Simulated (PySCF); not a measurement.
# HCl (hydrogen chloride): CISD/6-31G

Aim: the vertical singlet–triplet gap of HCl (hydrogen chloride) at CISD/6-31G, from 2 runs. Input form: a Python script.

The calculation is run with PySCF 2.14.0.

12 further runs of the same task are left out: 3 that didn't finish, 9 set aside as unsound or not needed.

## Step 1: The structure to begin with

HCl: 2 atoms, total charge 0, spin state singlet. SMILES: `Cl`. The shape is that of a PBE0-D4/def2-TZVP optimisation.

Bond lengths: Cl1–H2 1.279 Å.

## Step 2: A single-point energy at CISD/6-31G

The input, run.py:

```python
from pyscf import gto, scf, ci

mol = gto.M(
    atom='''
Cl     1.031790    -0.337316     0.530635
H     -1.031790     0.337316    -0.530635
''',
    charge=0,
    unit='bohr',
    max_memory=1860,
    verbose=3,
    spin=0,
    basis='6-31g',
)

hf = scf.RHF(mol)
hf.conv_tol = 1e-10
hf.kernel()
if not hf.converged:
    hf = hf.newton().run(hf.mo_coeff, hf.mo_occ)

cisd = ci.CISD(hf, frozen=5)
cisd.kernel()
e_final = cisd.e_tot
print('E(%s) = %.9f' % ('CISD', e_final))
```

The run is started by

```sh
$ OMP_NUM_THREADS=1 python run.py
```

Output:

```text
converged SCF energy = -460.037013941991
E(RCISD) = -460.0933181859351  E_corr = -0.05630424394399336
E(CISD) = -460.093318186
```

Wall time 0.68 s (1 thread of Arm Neoverse V1, shared host); peak memory 0.1 GiB.

## Step 3: The triplet

The input, calc.py:

```python
from pyscf import gto, ci

mol = gto.M(
    atom='Cl 0.546000 -0.178500 0.280800; H -0.546000 0.178500 -0.280800',
    spin=2,
    verbose=3,
    basis='6-31g',
    max_memory=1860,
)

calc0 = mol.UHF()
calc0.conv_tol = 1e-10
calc0.kernel()
if not calc0.converged:
    calc0 = calc0.newton().run(calc0.mo_coeff, calc0.mo_occ)

cisd = ci.CISD(calc0, frozen=5)
cisd.kernel()
e_final = cisd.e_tot
print('E(%s) = %.9f' % ('CISD', e_final))
```

The run is started by

```sh
$ OMP_NUM_THREADS=1 python calc.py
```

Output:

```text
WARN: HOMO 0.116919879755054 >= LUMO -0.452867228613594

converged SCF energy = -459.771157513173  <S^2> = 2.0012848  2S+1 = 3.0008564
E(UCISD) = -459.807262149192  E_corr = -0.03610463601859339
E(CISD) = -459.807262149
```

Run time: 0.87 s. Hardware: 1 thread of Arm Neoverse V1, shared host; peak memory 0.12 GiB.

## Step 4: Summary of results

At CISD/6-31G, 5 core orbitals frozen:

| quantity | value |
| --- | --- |
| singlet: total energy | -460.09332 Eh |
| singlet: dipole moment (Hartree–Fock density) | 1.87 D |
| singlet: HOMO energy (Hartree–Fock orbitals) | -13.04 eV |
| singlet: LUMO energy (Hartree–Fock orbitals) | 4.33 eV |
| singlet: HOMO–LUMO gap (Hartree–Fock orbitals) | 17.38 eV |
| singlet: correlation energy (5 core orbitals frozen) | -56.3 mEh |
| triplet: total energy | -459.80726 Eh |
| triplet: dipole moment (Hartree–Fock density) | 1.52 D |
| triplet: HOMO energy (Hartree–Fock orbitals) (highest over α and β) | -5.10 eV |
| triplet: LUMO energy (Hartree–Fock orbitals) (lowest over α and β) | -2.34 eV |
| triplet: correlation energy (5 core orbitals frozen) | -36.1 mEh |
| triplet: ⟨S²⟩ of the reference determinant | 2.001 |
| vertical energy of the triplet above the singlet | 7.784 eV |

**Reading.** At this shape the triplet lies 7.78 eV (180 kcal/mol) above the singlet.
